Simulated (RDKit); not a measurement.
# C4H4ClF (SMILES FC1C=C(Cl)C1) at 3 levels

Aim: a comparison of 3 runs (MMFF94, UFF, extended Hückel) of C4H4ClF. 

The results are computed with RDKit 2026.09.1.

1 further run of the same task is left out (set aside as unsound or not needed).

## 1. The system as given

C4H4ClF: 10 atoms, total charge 0, spin state singlet. SMILES: `FC1C=C(Cl)C1`. The shape is that of a GFN2-xTB optimisation.

Bond lengths: F1–C2 1.370 Å, C2–C3 1.509 Å, C3–C4 1.333 Å, C4–Cl5 1.696 Å, C2–C6 1.552 Å, C4–C6 1.506 Å, C2–H7 1.093 Å, C3–H8 1.071 Å, C6–H9 1.087 Å, C6–H10 1.088 Å. Some angles: F1–C2–C3 115.7°, F1–C2–C6 114.2°, C3–C2–C6 87.3°, C2–C3–C4 92.3°, C3–C4–Cl5 134.5°, C3–C4–C6 95.9°, Cl5–C4–C6 129.6°, C2–C6–C4 84.4°, F1–C2–H7 106.8°, C3–C2–H7 116.4°.

## 2. A single-point energy at MMFF94 (run 1)

mol.sdf reads:

```

     RDKit          3D

 10 10  0  0  0  0  0  0  0  0999 V2000
    0.2528   -1.2766    1.6508 F   0  0  0  0  0  0  0  0  0  0  0  0
    0.5258   -0.7348    0.4224 C   0  0  1  0  0  0  0  0  0  0  0  0
   -0.5984   -0.7924   -0.5823 C   0  0  0  0  0  0  0  0  0  0  0  0
   -0.6768    0.5367   -0.6526 C   0  0  0  0  0  0  0  0  0  0  0  0
   -1.5942    1.6255   -1.5742 Cl  0  0  0  0  0  0  0  0  0  0  0  0
    0.3979    0.8104    0.3656 C   0  0  0  0  0  0  0  0  0  0  0  0
    1.4859   -1.1482    0.1018 H   0  0  0  0  0  0  0  0  0  0  0  0
   -1.1128   -1.6137   -1.0387 H   0  0  0  0  0  0  0  0  0  0  0  0
    0.0457    1.2457    1.2978 H   0  0  0  0  0  0  0  0  0  0  0  0
    1.2741    1.3474    0.0093 H   0  0  0  0  0  0  0  0  0  0  0  0
  2  1  1  0
  3  2  1  0
  4  3  2  0
  5  4  1  0
  6  4  1  0
  6  2  1  0
  2  7  1  6
  8  3  1  0
  9  6  1  0
 10  6  1  0
M  END
$$$$
```

job.py reads:

```python
import json
import numpy as np
from rdkit import Chem
from rdkit.Chem import AllChem

mol = Chem.MolFromMolFile("mol.sdf", removeHs=False)
symbols = [a.GetSymbol() for a in mol.GetAtoms()]
start = mol.GetConformer().GetPositions().copy()

props = AllChem.MMFFGetMoleculeProperties(mol, mmffVariant="MMFF94")
ff = AllChem.MMFFGetMoleculeForceField(mol, props)
e = ff.CalcEnergy()
g = np.array(ff.CalcGrad()).reshape(-1, 3)
print(f"MMFF94 energy {e:.5f} kcal/mol, gradient norm {np.linalg.norm(g):.4f} kcal/mol/angstrom")
print("atom  type  charge   gradient")
for i, a in enumerate(symbols):
    print(f"{a:<2}{i + 1:<3} {props.GetMMFFAtomType(i):4d} {props.GetMMFFPartialCharge(i):8.4f}  " + " ".join(f"{c:9.4f}" for c in g[i]))
names = ["Bond", "Angle", "StretchBend", "Oop", "Torsion", "VdW", "Ele"]
terms = []
for name in names:
    for other in names:
        getattr(props, f"SetMMFF{other}Term")(other == name)
    terms.append(AllChem.MMFFGetMoleculeForceField(mol, props).CalcEnergy())
    print(f"{name:<12} {terms[-1]:11.5f} kcal/mol")
json.dump(dict(symbols=symbols, start=start.tolist(), energy=e, gradient=g.tolist(), charges_other=[props.GetMMFFPartialCharge(i) for i in range(len(symbols))], atom_types=[str(props.GetMMFFAtomType(i)) for i in range(len(symbols))], energy_term_names=names, energy_terms=terms), open("results.json", "w"))
```

Command:

```bash
$ python job.py
```

The program printed:

```text
MMFF94 energy 2.55414 kcal/mol, gradient norm 64.9897 kcal/mol/angstrom
atom  type  charge   gradient
F 1     11  -0.2980    -2.6720   -4.7303    5.8206
C 2     20   0.4360     3.0508   16.1443  -30.8958
C 3     30  -0.2880   -12.3129   -1.5477  -10.1290
C 4     30  -0.0000   -12.2447   -6.3988   -2.1303
Cl5     12  -0.1380    26.0629  -21.1670   22.1616
C 6     20   0.1380     2.4372   23.2879    2.8227
H 7      5   0.0000    -2.0488   -6.3177   10.0629
H 8      5   0.1500     3.4345    6.2319    6.6623
H 9      5   0.0000    -1.1929   -4.6480   -4.9234
H 10     5   0.0000    -4.5141   -0.8547    0.5485
Bond             1.59851 kcal/mol
Angle            2.25954 kcal/mol
StretchBend      0.13438 kcal/mol
Oop              0.00194 kcal/mol
Torsion          2.12610 kcal/mol
VdW              1.05726 kcal/mol
Ele             -4.62359 kcal/mol
```

It took 0.18 s on 1 thread of Arm Neoverse V2, shared host.

## 3. The energy at UFF (run 2)

mol.sdf is that of step 2.

ff.py reads:

```python
import json
import numpy as np
from rdkit import Chem
from rdkit.Chem import AllChem

m = Chem.MolFromMolFile("mol.sdf", removeHs=False)
symbols = [a.GetSymbol() for a in m.GetAtoms()]
start = m.GetConformer().GetPositions().copy()

ff = AllChem.UFFGetMoleculeForceField(m)
e = ff.CalcEnergy()
g = np.array(ff.CalcGrad()).reshape(-1, 3)
print(f"UFF energy {e:.5f} kcal/mol, gradient norm {np.linalg.norm(g):.4f} kcal/mol/angstrom")
json.dump(dict(symbols=symbols, start=start.tolist(), energy=e, gradient=g.tolist()), open("results.json", "w"))
```

Command:

```bash
$ python ff.py
```

The program printed:

```text
UFF energy 56.68860 kcal/mol, gradient norm 228.7289 kcal/mol/angstrom
```

Run time: 0.16 s. Hardware: 1 thread of Arm Neoverse V2, shared host.

## 4. The charge distribution at extended Hückel (run 3)

mol.xyz reads:

```xyz
10

F      0.252770    -1.276650     1.650810
C      0.525850    -0.734770     0.422370
C     -0.598370    -0.792410    -0.582260
C     -0.676760     0.536730    -0.652600
Cl    -1.594230     1.625480    -1.574170
C      0.397900     0.810380     0.365570
H      1.485860    -1.148170     0.101840
H     -1.112810    -1.613670    -1.038680
H      0.045690     1.245690     1.297820
H      1.274110     1.347390     0.009300
```

ff.py reads:

```python
import json
import numpy as np
from rdkit import Chem
from rdkit.Chem import AllChem
from rdkit.Chem import rdDetermineBonds
from rdkit.Chem import rdEHTTools

mol = Chem.MolFromXYZFile("mol.xyz")
symbols = [a.GetSymbol() for a in mol.GetAtoms()]
start = mol.GetConformer().GetPositions().copy()

ok, res = rdEHTTools.RunMol(mol, keepOverlapAndHamiltonianMatrices=True)
if not ok:
    raise RuntimeError("the extended Hueckel run failed")
eps = np.array(res.GetOrbitalEnergies())
nel = res.numElectrons
homo = (nel + 1) // 2 - 1
print(f"{res.numOrbitals} orbitals, {nel} valence electrons, sum of one-electron energies {res.totalEnergy:.4f} eV")
for i in range(max(0, homo - 8), min(len(eps), homo + 6)):
    print(f"{i + 1:4d} {eps[i]:10.4f} eV", "(HOMO)" if i == homo else "(LUMO)" if i == homo + 1 else "")
q = np.array(res.GetAtomicCharges())
print("Mulliken charges:", " ".join(f"{a}{i + 1}={c:+.3f}" for i, (a, c) in enumerate(zip(symbols, q))))
op = res.GetReducedOverlapPopulationMatrix()
pairs = [(k, i, op[i * (i + 1) // 2 + k]) for i in range(len(symbols)) for k in range(i) if abs(op[i * (i + 1) // 2 + k]) > 0.1]
print("reduced overlap populations above 0.1")
for k, i, p in pairs:
    print(f"  {symbols[k]}{k + 1}-{symbols[i]}{i + 1} {p:7.3f}")
json.dump(dict(symbols=symbols, start=start.tolist(), energy=res.totalEnergy * 23.060548, homo=eps[homo], lumo=eps[homo + 1] if homo + 1 < len(eps) else None, orbital_energies=eps.round(4).tolist(), charges_mulliken=q.tolist(), bond_orders=[[k + 1, i + 1, round(p, 4)] for k, i, p in pairs], nel=nel), open("results.json", "w"))
```

Command:

```bash
$ python ff.py
```

The program printed:

```text
28 orbitals, 34 valence electrons, sum of one-electron energies -653.2468 eV
   9   -17.5239 eV
  10   -15.8782 eV
  11   -15.3980 eV
  12   -15.0844 eV
  13   -14.7172 eV
  14   -13.3047 eV
  15   -13.1764 eV
  16   -12.6175 eV
  17   -12.1292 eV (HOMO)
  18    -7.2270 eV (LUMO)
  19     1.3844 eV
  20     4.0878 eV
  21     5.1243 eV
  22     7.1947 eV
Mulliken charges: F1=-0.597 C2=+0.661 C3=-0.383 C4=+0.357 Cl5=-0.041 C6=-0.090 H7=-0.005 H8=+0.046 H9=+0.028 H10=+0.024
reduced overlap populations above 0.1
  F1-C2   0.461
  C2-C3   0.751
  C2-C4  -0.132
  C3-C4   1.243
  C3-Cl5  -0.123
  C4-Cl5   0.790
  C2-C6   0.691
  C3-C6  -0.161
  C4-C6   0.752
  C2-H7   0.797
  C3-H8   0.794
  C6-H9   0.788
  C6-H10   0.791
```

It took 0.16 s on 1 thread of Arm Neoverse V2, shared host.

Atomic charges (e):

| atom | Mulliken |
| --- | --- |
| F1 | -0.597 |
| C2 | +0.661 |
| C3 | -0.383 |
| C4 | +0.357 |
| Cl5 | -0.041 |
| C6 | -0.090 |
| H7 | -0.005 |
| H8 | +0.046 |
| H9 | +0.028 |
| H10 | +0.024 |

## 5. The series

| run | level | task | energy (Eh) | largest force (eV/Å) | wall time |
| --- | --- | --- | --- | --- | --- |
| 1 | MMFF94 | energy | 0.004070 | 1.745 | 0.18 s |
| 2 | UFF | energy | 0.090339 | 6.212 | 0.16 s |
| 3 | extended Hückel | properties | -24.006377 | – | 0.16 s |

## 6. Results

| quantity | value |
| --- | --- |
| run 3: sum of orbital energies | -24.00638 Eh |
| run 3: HOMO energy | -12.13 eV |
| run 3: LUMO energy | -7.23 eV |
| run 3: HOMO–LUMO gap | 4.90 eV |

**Reading.** Force-field and semi-empirical energies have zeros of their own, so their totals don't compare. All runs together took 0.5 s, the longest 0.18 s.
